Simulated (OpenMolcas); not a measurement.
# A workflow on BCl2 (SMILES Cl[B]Cl)

We compute a single-point energy (ROHF/STO-3G), then the energy (CASSCF(3,3)/STO-3G), then the energy (CASPT2(3,3)/STO-3G), then a single-point energy (SC-NEVPT2(3,3)/STO-3G), then a single-point energy (MRCI(3,3)/STO-3G) of BCl2. 

The calculation is run with OpenMolcas 26.06.

3 further runs of the same task are left out: 1 for a known fault of the program, 2 set aside as unsound or not needed.

## Step 1: The structure to begin with

The species is BCl2 (3 atoms), meant as a doublet with charge 0. As SMILES, `Cl[B]Cl`. Geometry: relaxed at PBE0-D4/def2-TZVP.

Bond lengths: Cl1–B2 1.720 Å, B2–Cl3 1.720 Å. Angles: Cl1–B2–Cl3 125.4°.

## Step 2: The energy at ROHF/STO-3G (run 1)

File step1.inp:

```
* BCl2 Hartree-Fock

&GATEWAY
 BasLib
 $CurrDir
 Coord
 3
 bohr
 Cl     0.70203326    -2.88296618     0.05669178
 B     -0.87664395    -0.09505322    -0.48547064
 Cl     0.15401268     2.85556515     0.40383447
 Basis
 STO-3G
 Group
 NoSym

&SEWARD

&SCF
 UHF
 Spin
 2
 Scramble
 0.25
 PrOrbitals
 1 1

&RASSCF
 FileOrb
 $Project.UnaOrb
 Spin
 2
 Nactel
 1 0 0
 Inactive
 19
 Ras2
 1
 OutOrbitals
 Canonical
 OrbListing
 Nothing
```

The basis set STO-3G is read from a file made from the Basis Set Exchange's data (not shown).

The run is started by

```
$ export MOLCAS_MEM=1860
$ pymolcas step1.inp > step1.log
```

Output:

```text
--- Start Module: gateway ---
[...]
--- Stop Module: gateway /rc=_RC_ALL_IS_WELL_ ---
[...]
      Basis functions           23
[...]
--- Start Module: scf ---
[...]
       Convergence after  13 Iterations
[...]
::    Total SCF energy                               -933.5313122934
[...]
      Total spin, S                                     0.5018389253
[...]
--- Stop Module: scf /rc=_RC_ALL_IS_WELL_ ---
--- Start Module: rasscf ---
[...]
      Number of active orbitals                  1
[...]
      Spin quantum number                      0.5
[...]
      Active orbitals                            1
[...]
      Number of CSFs                             1
[...]
      Number of root(s) required                 1
[...]
      Convergence after  7 iterations
[...]
      printout of CI-coefficients larger than  0.05 for root  1
      energy=    -933.530625
      conf/sym  1     Coeff  Weight
             1  u   1.00000 1.00000
      Natural orbitals and occupation numbers for root  1
      sym 1:   1.000000
      ************************************************************************************************************************
      *                                                    Final results                                                     *
[...]
::    RASSCF root number  1 Total energy:   -933.53062461
[...]
      Total electronic charge=   39.000000
      Total            charge=   -0.000000
[...]
      Dipole Moment (debye):
      Origin of the operator (angstrom)=    0.1326   -0.0131    0.0703
                   X= -9.6155E-01               Y= -6.0162E-02               Z= -5.2753E-01           Total=  1.0984E+00
      Quadrupole Moment (debye*angstrom):
[...]
--- Stop Module: rasscf /rc=_RC_ALL_IS_WELL_ ---
[...]
```

It took 2.3 s on 1 thread of Intel Xeon Platinum 8488C (Sapphire Rapids), shared host; peak memory 0.37 GiB.

## Step 3: A single-point energy at CASSCF(3,3)/STO-3G (run 2)

File step2.input:

```
&GATEWAY
 BasLib=$CurrDir
 Coord
 3
 bohr
 Cl     0.70203326    -2.88296618     0.05669178
 B     -0.87664395    -0.09505322    -0.48547064
 Cl     0.15401268     2.85556515     0.40383447
 Basis=STO-3G
 Group=NoSym

&SEWARD

&RASSCF
 FileOrb=$CurrDir/step1.RasOrb
 Spin=2
 Nactel=3 0 0
 Inactive=18
 Ras2=3
 OrbListing=Nothing
```

The basis set STO-3G is read from a file made from the Basis Set Exchange's data (not shown).

The run is started by

```
$ export MOLCAS_MEM=1860
$ pymolcas step2.input > step2.log
```

Output:

```text
--- Start Module: gateway ---
[...]
--- Stop Module: gateway /rc=_RC_ALL_IS_WELL_ ---
--- Start Module: seward ---
[...]
      Basis functions           23
--- Stop Module: seward /rc=_RC_ALL_IS_WELL_ ---
--- Start Module: rasscf ---
[...]
      Number of active orbitals                  3
[...]
      Spin quantum number                      0.5
[...]
      Active orbitals                            3
[...]
      Number of CSFs                             8
[...]
      Number of root(s) required                 1
[...]
 ###    WARNING: Large orbital rotation.                                     ###
 ###############################################################################
      Molecular orbital  19 of symmetry 1 MO space 2  weight is    0.433467
[...]
      Convergence after 13 iterations
[...]
      printout of CI-coefficients larger than  0.05 for root  1
      energy=    -933.533626
      conf/sym  111     Coeff  Weight
             1  2u0   0.99823 0.99646
      Natural orbitals and occupation numbers for root  1
      sym 1:   1.995328   0.997599   0.007073
      ************************************************************************************************************************
      *                                                    Final results                                                     *
[...]
::    RASSCF root number  1 Total energy:   -933.53362557
[...]
      Total electronic charge=   39.000000
      Total            charge=   -0.000000
[...]
      Dipole Moment (debye):
      Origin of the operator (angstrom)=    0.1326   -0.0131    0.0703
                   X= -9.4972E-01               Y= -5.9558E-02               Z= -5.2103E-01           Total=  1.0849E+00
      Quadrupole Moment (debye*angstrom):
[...]
--- Stop Module: rasscf /rc=_RC_ALL_IS_WELL_ ---
[...]
```

Run time: 1.8 s. Hardware: 1 thread of Intel Xeon Platinum 8488C (Sapphire Rapids), shared host; peak memory 0.37 GiB.

## Step 4: The energy at CASPT2(3,3)/STO-3G (run 3)

File step3.inp:

```
* BCl2 CASPT2
>>> EXPORT MOLCAS_PRINT=2

&gateway
 baslib=$CurrDir
 coord
 3
 bohr
 Cl     0.70203326    -2.88296618     0.05669178
 B     -0.87664395    -0.09505322    -0.48547064
 Cl     0.15401268     2.85556515     0.40383447
 basis=STO-3G
 group=NoSym

&seward

&rasscf
 fileorb=$CurrDir/step2.RasOrb
 spin=2
 nactel=3 0 0
 inactive=18
 ras2=3
 orblisting=Nothing

&caspt2
 imaginary=0.1
 frozen=11
```

The basis set STO-3G is read from a file made from the Basis Set Exchange's data (not shown).

The run is started by

```
$ export MOLCAS_MEM=1860
$ pymolcas step3.inp > step3.log
```

Output:

```text
--- Start Module: gateway ---
[...]
--- Stop Module: gateway /rc=_RC_ALL_IS_WELL_ ---
[...]
      Basis functions           23
[...]
--- Start Module: rasscf ---
[...]
      Number of active orbitals                  3
[...]
      Spin quantum number                      0.5
[...]
      Active orbitals                            3
[...]
      Number of CSFs                             8
[...]
      Number of root(s) required                 1
[...]
      Convergence after 73 iterations
[...]
      printout of CI-coefficients larger than  0.05 for root  1
      energy=    -933.539533
      conf/sym  111     Coeff  Weight
             1  2u0   0.99686 0.99372
             8  0u2   0.07283 0.00530
      Natural orbitals and occupation numbers for root  1
      sym 1:   1.987942   1.000132   0.011927
      ************************************************************************************************************************
      *                                                    Final results                                                     *
[...]
::    RASSCF root number  1 Total energy:   -933.53953330
[...]
      Total electronic charge=   39.000000
      Total            charge=   -0.000000
[...]
      Dipole Moment (debye):
      Origin of the operator (angstrom)=    0.1326   -0.0131    0.0703
                   X= -9.4924E-01               Y=  4.9544E-02               Z= -5.0859E-01           Total=  1.0780E+00
      Quadrupole Moment (debye*angstrom):
[...]
--- Stop Module: rasscf /rc=_RC_ALL_IS_WELL_ ---
[...]
--- Start Module: caspt2 ---
[...]
 ###    WARNING: User changed nr of frozen orbitals.                         ###
 ###############################################################################
[...]
      E2 (Variational):          -0.0334693012
      Total energy:            -933.5730026028
[...]
      Reference weight:           0.98132
[...]
::    CASPT2 Root  1     Total energy:   -933.57300260
[...]
--- Stop Module: caspt2 /rc=_RC_ALL_IS_WELL_ ---
[...]
```

It took 3.3 s on 1 thread of Intel Xeon Platinum 8488C (Sapphire Rapids), shared host; peak memory 0.37 GiB.

## Step 5: The energy at SC-NEVPT2(3,3)/STO-3G (run 4)

File step4.inp:

```
&gateway
baslib=$CurrDir
coord
3
bohr
Cl     0.70203326    -2.88296618     0.05669178
B     -0.87664395    -0.09505322    -0.48547064
Cl     0.15401268     2.85556515     0.40383447
basis=STO-3G
group=NoSym
&seward
&rasscf
fileorb=$CurrDir/step2.RasOrb
spin=2
nactel=3 0 0
inactive=18
ras2=3
orblisting=Nothing
&caspt2
sc-nevpt2
frozen=11
```

The basis set STO-3G is read from a file made from the Basis Set Exchange's data (not shown).

The run is started by

```
$ export MOLCAS_MEM=1860
$ pymolcas step4.inp > step4.log
```

Output:

```text
--- Start Module: gateway ---
[...]
--- Stop Module: gateway /rc=_RC_ALL_IS_WELL_ ---
[...]
      Basis functions           23
[...]
--- Start Module: rasscf ---
[...]
      Number of active orbitals                  3
[...]
      Spin quantum number                      0.5
[...]
      Active orbitals                            3
[...]
      Number of CSFs                             8
[...]
      Number of root(s) required                 1
[...]
      Convergence after 73 iterations
[...]
      printout of CI-coefficients larger than  0.05 for root  1
      energy=    -933.539533
      conf/sym  111     Coeff  Weight
             1  2u0   0.99686 0.99372
             8  0u2   0.07283 0.00530
      Natural orbitals and occupation numbers for root  1
      sym 1:   1.987942   1.000132   0.011927
      ************************************************************************************************************************
      *                                                    Final results                                                     *
[...]
::    RASSCF root number  1 Total energy:   -933.53953330
[...]
      Total electronic charge=   39.000000
      Total            charge=   -0.000000
[...]
      Dipole Moment (debye):
      Origin of the operator (angstrom)=    0.1326   -0.0131    0.0703
                   X= -9.4924E-01               Y=  4.9544E-02               Z= -5.0859E-01           Total=  1.0780E+00
      Quadrupole Moment (debye*angstrom):
[...]
--- Stop Module: rasscf /rc=_RC_ALL_IS_WELL_ ---
[...]
--- Start Module: caspt2 ---
[...]
 ###    WARNING: User changed nr of frozen orbitals.                         ###
 ###############################################################################
[...]
      E2 (Variational):          -0.0345597821
[...]
      E2 (Variational):          -0.0342097631
      Total energy:            -933.5737430647
[...]
      Reference weight:           0.98054
[...]
::    SC-NEVPT2 Root  1     Total energy:   -933.57374306
[...]
--- Stop Module: caspt2 /rc=_RC_ALL_IS_WELL_ ---
[...]
```

It took 3.3 s on 1 thread of Intel Xeon Platinum 8488C (Sapphire Rapids), shared host; peak memory 0.37 GiB.

## Step 6: The energy at MRCI(3,3)/STO-3G (run 5)

File step5.inp:

```
&GATEWAY
  BasLib
  $CurrDir
  Coord
  3
  bohr
  Cl     0.70203326    -2.88296618     0.05669178
  B     -0.87664395    -0.09505322    -0.48547064
  Cl     0.15401268     2.85556515     0.40383447
  Basis
  STO-3G
  Group
  NoSym

&SEWARD

&RASSCF
  FileOrb
  $CurrDir/step2.RasOrb
  Spin
  2
  Nactel
  3 0 0
  Inactive
  18
  Ras2
  3
  OrbListing
  Nothing

&MOTRA
  LumOrb
  Frozen
  11

&GUGA
  Electrons
  17
  Spin
  2
  Inactive
  7
  Active
  3
  CIAll
  1

&MRCI
  SDCI
```

The basis set STO-3G is read from a file made from the Basis Set Exchange's data (not shown).

The run is started by

```
$ export MOLCAS_MEM=1860
$ pymolcas step5.inp > step5.log
```

Output:

```text
--- Start Module: gateway ---
[...]
--- Stop Module: gateway /rc=_RC_ALL_IS_WELL_ ---
[...]
      Basis functions           23
[...]
      Number of active orbitals                  3
[...]
      Spin quantum number                      0.5
[...]
      Active orbitals                            3
[...]
      Number of CSFs                             8
[...]
      Number of root(s) required                 1
[...]
      Convergence after 73 iterations
[...]
      printout of CI-coefficients larger than  0.05 for root  1
      energy=    -933.539533
      conf/sym  111     Coeff  Weight
             1  2u0   0.99686 0.99372
             8  0u2   0.07283 0.00530
      Natural orbitals and occupation numbers for root  1
      sym 1:   1.987942   1.000132   0.011927
      ************************************************************************************************************************
      *                                                    Final results                                                     *
[...]
::    RASSCF root number  1 Total energy:   -933.53953330
[...]
      Dipole Moment (debye):
      Origin of the operator (angstrom)=    0.1326   -0.0131    0.0703
                   X= -9.4924E-01               Y=  4.9544E-02               Z= -5.0859E-01           Total=  1.0780E+00
      Quadrupole Moment (debye*angstrom):
[...]
      *** WARNING: Default frozen orbitals is overwritten by user input.
      *** Default values:  11
[...]
--- Start Module: guga ---
[...]
--- Stop Module: guga /rc=_RC_ALL_IS_WELL_ ---
--- Start Module: mrci ---
[...]
       (But an ACPF correction will be computed)
       USE THE DEFAULT ACPF G-VALUE GFAC=  0.11764705882352941
[...]
                      CI ENERGY:  -933.58309866
[...]
                ACPF CORRECTION:    -0.00161604
[...]
      Total electronic charge=   39.000000
      Total            charge=   -0.000000
[...]
     ACPF CORRECTION:     -0.00161604
[...]
  CI State   1     Total energy:   -933.58309866     QDav:     -0.00184061     QACPF:     -0.00161604
[...]
--- Stop Module: mrci /rc=_RC_ALL_IS_WELL_ ---
[...]
```

Wall time 3.9 s (1 thread of Intel Xeon Platinum 8488C (Sapphire Rapids), shared host); peak memory 0.37 GiB.

## Step 7: Summary of results

| quantity | value |
| --- | --- |
| run 1, ROHF/STO-3G: total energy | -933.53062 Eh |
| run 1, ROHF/STO-3G: dipole moment | 1.10 D |
| run 2, CASSCF(3,3)/STO-3G | no result (a known fault or a wrong state: its values are left out) |
| run 3, CASPT2(3,3)/STO-3G | no result (a known fault or a wrong state: its values are left out) |
| run 4, SC-NEVPT2(3,3)/STO-3G | no result (a known fault or a wrong state: its values are left out) |
| run 5, MRCI(3,3)/STO-3G | no result (a known fault or a wrong state: its values are left out) |

Mulliken charges (run 1, ROHF/STO-3G) run from -0.19 on Cl1 to +0.37 on B2; they depend strongly on the basis. 4 of the 5 runs ended normally but are set aside, since settings or state are in doubt.
